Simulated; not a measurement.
Mulliken charges of `CC(F)=C=N` from r2SCAN/def2-TZVPP (PBE0-D4/def2-TZVP geometry).

```tsv
atom	x (Å)	y (Å)	z (Å)	charge (e)
C1	0.036	-1.167	-0.585	-0.110
C2	0.566	0.084	0.003	0.167
F3	1.912	0.126	0.146	-0.216
C4	-0.141	1.111	0.406	0.045
N5	-0.814	2.107	0.638	-0.251
H6	-1.050	-1.116	-0.668	0.052
H7	0.299	-2.030	0.033	0.060
H8	0.452	-1.324	-1.585	0.063
H9	-1.170	2.162	1.594	0.190
```

**Question.** By hand: the dipole of these point charges (1 e Å = 4.8032 D).

**Answer.** Σ q r = (-0.355, -0.216, 0.062) e Å, of length 0.420 e Å = 2.02 D.

**Question.** How does the dipole of the full density compare? (An estimate is asked.)

**Answer.** The program gave: (-0.283, -0.285, 0.161) e Å, 2.08 D; the point charges give 0.97 times that, at 19° from its direction.

Point charges leave out the atoms' own dipoles, such as those of lone pairs, and Mulliken's split depends on the basis, so the two needn't agree.

Wall times of runs on this molecule (9 atoms): PBE0-D4/def2-TZVPP single point, 2.8 s; PBE0-D4/def2-TZVP relaxation, 37 s; PBE0-D4/def2-TZVP vibrational analysis, 2.3 min. They ran on 2 threads of Arm Neoverse V2. The hosts were shared, so the times are rough. The program was a development build.
